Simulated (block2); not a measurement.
# CH2AlN (SMILES N#[C][AlH2]): a chain of runs, part 2 of 2

block2 0.5.4. The steps go on from the part before.

## (5) The doublet cation: a single-point energy at DMRG/ANO-RCC-MB (start occupation bias 0.2) (run 14)

The input, run_dmrg.py:

```python
import numpy as np
from pyscf import gto, mcscf, mp, scf
from pyblock2._pyscf.ao2mo import integrals as itg
from pyblock2.driver.core import DMRGDriver, SymmetryTypes

geom = [
    ("N", (1.382300, -1.346000, 1.394200)),
    ("C", (0.714200, -0.698000, 0.711800)),
    ("Al", (-0.407200, 0.390000, -0.434600)),
    ("H", (-1.629700, -0.322900, -1.120200)),
    ("H", (-0.009700, 1.903200, -0.592600)),
]
mol = gto.M(
    atom=geom,
    basis="ano-rcc-mb",
    charge=1,
    spin=1,
    verbose=3,
)
print("nao                      = %d" % (mol.nao))
mf = scf.ROHF(mol)
mf.conv_tol = 1e-10
mf.max_cycle = 200
mf.kernel()
if not mf.converged:
    mf = mf.newton().run(mf.mo_coeff, mf.mo_occ)
print(f"E(HF)                    = {mf.e_tot:.10f}")
# natural orbitals of MP2 give a compact matrix product state
occ_no, mo = mcscf.addons.make_natural_orbitals(mp.MP2(mf.to_uhf(), frozen=7).run())
mf.mo_coeff = mo
ncas, n_elec, spin, ecore, h1e, g2e, orb_sym = itg.get_rhf_integrals(mf, ncore=7, ncas=14, pg_symm=False, g2e_symm=1)
driver = DMRGDriver(scratch="./tmp", symm_type=SymmetryTypes.SU2, stack_mem=1500 << 20, n_threads=1)
# orbital ordering
idx = driver.orbital_reordering(h1e, g2e, method="fiedler")
print("orbital order:", idx.tolist())
h1e = h1e[np.ix_(idx, idx)]
g2e = g2e[np.ix_(idx, idx, idx, idx)]
orb_sym = np.array(orb_sym)[idx]
driver.initialize_system(n_sites=ncas, n_elec=n_elec, spin=spin, orb_sym=orb_sym)
mpo = driver.get_qc_mpo(h1e=h1e, g2e=g2e, ecore=ecore, iprint=1)
occs = np.array([1.8] * 6 + [1.0] * 1 + [0.2] * 7)[idx]
ket = driver.get_random_mps(tag="GS", bond_dim=50, nroots=1, occs=occs)
bond_dims = [50] * 3 + [100] * 4
noises = [0.0001] * 3 + [1e-05] * 4 + [0]
thrds = [1e-07] * 7
e = driver.dmrg(mpo, ket, n_sweeps=13, tol=1e-06, bond_dims=bond_dims, noises=noises, thrds=thrds, iprint=1)
ms, dws, es = driver.get_dmrg_results()
print("DW                       = %.3e" % (dws[-1]))
print("E(final)                 = %.10f" % (e))
dm1 = driver.get_1pdm(ket)
print("natural occupations      =", np.round(np.linalg.eigvalsh(dm1)[::-1], 5).tolist())
c_act = mf.mo_coeff[:, 7:21][:, idx]
dm_ao = c_act @ dm1 @ c_act.T + 2 * mf.mo_coeff[:, :7] @ mf.mo_coeff[:, :7].T
print("dipole / D               =", np.round(scf.hf.dip_moment(mol, dm_ao, verbose=0), 4).tolist())
print(f"max block entropy        = {max(driver.get_bipartite_entanglement(ket)):.4f}")
csf, coef = driver.get_csf_coefficients(ket, cutoff=0.1, iprint=1)
print(f"leading coefficient squared = {np.max(np.abs(coef)) ** 2:.4f}")
```

Command:

```sh
python run_dmrg.py
```

Standard output:

```text
nao                      = 21
converged SCF energy = -334.68682036934
E(HF)                    = -334.6868203693
E(UMP2) = -334.858786827383  E_corr = -0.171966458043297
E(SCS-UMP2) = -334.859157379327  E_corr = -0.172337009986752
orbital order: [13, 12, 11, 9, 10, 6, 3, 1, 2, 7, 5, 0, 4, 8]
integral symmetrize error =  0.0
integral cutoff error =  0.0
mpo terms =      22205

[... 47 lines left out ...]
Sweep =    9 | Direction = backward | Bond dimension =  100 | Noise =  0.00e+00 | Dav threshold =  1.00e-07
Time elapsed =     25.967 | E =    -334.8894508083 | DE = -2.44e-05 | DW = 8.34121e-05

Sweep =   10 | Direction =  forward | Bond dimension =  100 | Noise =  0.00e+00 | Dav threshold =  1.00e-07
Time elapsed =     29.107 | E =    -334.8894603981 | DE = -9.59e-06 | DW = 8.26857e-05

Sweep =   11 | Direction = backward | Bond dimension =  100 | Noise =  0.00e+00 | Dav threshold =  1.00e-07
Time elapsed =     32.199 | E =    -334.8894635813 | DE = -3.18e-06 | DW = 8.28717e-05

Sweep =   12 | Direction =  forward | Bond dimension =  100 | Noise =  0.00e+00 | Dav threshold =  1.00e-07
Time elapsed =     35.336 | E =    -334.8894636284 | DE = -4.70e-08 | DW = 8.28235e-05

DW                       = 8.282e-05
E(final)                 = -334.8894636284
natural occupations      = [1.98976, 1.97818, 1.97174, 1.92635, 1.92456, 1.92252, 1.00901, 0.07828, 0.07713, 0.06126, 0.02748, 0.01552, 0.01167, 0.00654]
dipole / D               = [-3.3937, 3.2728, -3.5585]
max block entropy        = 0.5788
mps center changed (temporarily)
DTRIE T =      0.002
Number of CSF =          4 (cutoff =       0.1)
Sum of weights of included CSF =    0.885428352707974

CSF          0 00000-22202220  =    0.917297839969744
CSF          1 00000-22220220  =   -0.124762826955396
CSF          2 00000-222+-2+-  =    0.122824113141902
CSF          3 00000-22202202  =   -0.115505409985073
leading coefficient squared = 0.8414
```

Wall time 38 s (1 thread of Arm Neoverse V1, shared host); peak memory 0.32 GiB.

## (6) All runs side by side

| run | level | bond dimension | bond dims | partner | energy (Eh) | wall time |
| --- | --- | --- | --- | --- | --- | --- |
| 1 | DMRG/ANO-RCC-MB (start occupation bias 0.1) | 5 | (4, 5) | base | -335.300807 | 3 s |
| 2 | DMRG/ANO-RCC-MB (start occupation bias 0.1) | 10 | (5, 10) | base | -335.324157 | 4.5 s |
| 3 | DMRG/ANO-RCC-MB (start occupation bias 0.1) | 20 | (10, 20) | base | -335.329890 | 5.1 s |
| 4 | DMRG/ANO-RCC-MB (start occupation bias 0.1) | 35 | (17, 35) | base | -335.334698 | 9 s |
| 5 | DMRG/ANO-RCC-MB (start occupation bias 0.1) | 50 | (25, 50) | base | -335.335362 | 14 s |
| 6 | DMRG/ANO-RCC-MB (start occupation bias 0.1) | 75 | (37, 75) | base | -335.336089 | 16 s |
| 7 | DMRG/ANO-RCC-MB (start occupation bias 0.1) | 100 | (50, 100) | base | -335.336303 | 27 s |
| 8 | DMRG/ANO-RCC-MB (start occupation bias 0.2) | 5 | (4, 5) | cation | -334.822253 | 3.3 s |
| 9 | DMRG/ANO-RCC-MB (start occupation bias 0.2) | 10 | (5, 10) | cation | -334.851046 | 4.5 s |
| 10 | DMRG/ANO-RCC-MB (start occupation bias 0.2) | 20 | (10, 20) | cation | -334.874246 | 5.4 s |
| 11 | DMRG/ANO-RCC-MB (start occupation bias 0.2) | 35 | (17, 35) | cation | -334.882629 | 9.3 s |
| 12 | DMRG/ANO-RCC-MB (start occupation bias 0.2) | 50 | (25, 50) | cation | -334.886480 | 15 s |
| 13 | DMRG/ANO-RCC-MB (start occupation bias 0.2) | 75 | (37, 75) | cation | not converged | 25 s |
| 14 | DMRG/ANO-RCC-MB (start occupation bias 0.2) | 100 | (50, 100) | cation | -334.889464 | 38 s |

Convergence of the total energy of singlet CH2AlN with the bond dimension, against the last point:

| bond dimension | from the last (mEh) | wall time |
| --- | --- | --- |
| 5 | +35.496 | 3 s |
| 10 | +12.146 | 4.5 s |
| 20 | +6.413 | 5.1 s |
| 35 | +1.604 | 9 s |
| 50 | +0.940 | 14 s |
| 75 | +0.214 | 16 s |
| 100 | +0.000 | 27 s |

Convergence of the dipole moment (of the density that the program reports) of singlet CH2AlN with the bond dimension, against the last point:

| bond dimension | from the last (D) | wall time |
| --- | --- | --- |
| 5 | +0.1237 | 3 s |
| 10 | +0.0850 | 4.5 s |
| 20 | +0.0132 | 5.1 s |
| 35 | +0.0074 | 9 s |
| 50 | +0.0028 | 14 s |
| 75 | +0.0022 | 16 s |
| 100 | +0.0000 | 27 s |

## (7) Summary of results

What follows sums up all 2 parts.

| quantity | value |
| --- | --- |
| doublet cation, run 14: total energy | -334.88946 Eh |

**Reading.** For the total energy of singlet CH2AlN to stay within 10 mEh of the last point, 20 is the first point of the series from which all later ones do (5.1 s against 27 s). For the total energy of singlet CH2AlN to stay within 2 mEh of the last point, 35 is the first point of the series from which all later ones do (9 s against 27 s). For the dipole moment (of the density that the program reports) of singlet CH2AlN to stay within 0.1 D of the last point, 10 is the first point of the series from which all later ones do (4.5 s against 27 s). For the dipole moment (of the density that the program reports) of singlet CH2AlN to stay within 0.02 D of the last point, 20 is the first point of the series from which all later ones do (5.1 s against 27 s). In runs 1, 2, 3, 4, 5, 6, 7, 8 and more the basis is minimal, so the values are rough. In runs 1, 2, 3, 4, 5, 6, 7, 8 and more relativity is left out where basis or elements ask for it. All runs together took 3 min, the longest 38 s. 1 of the 14 runs did not end normally.
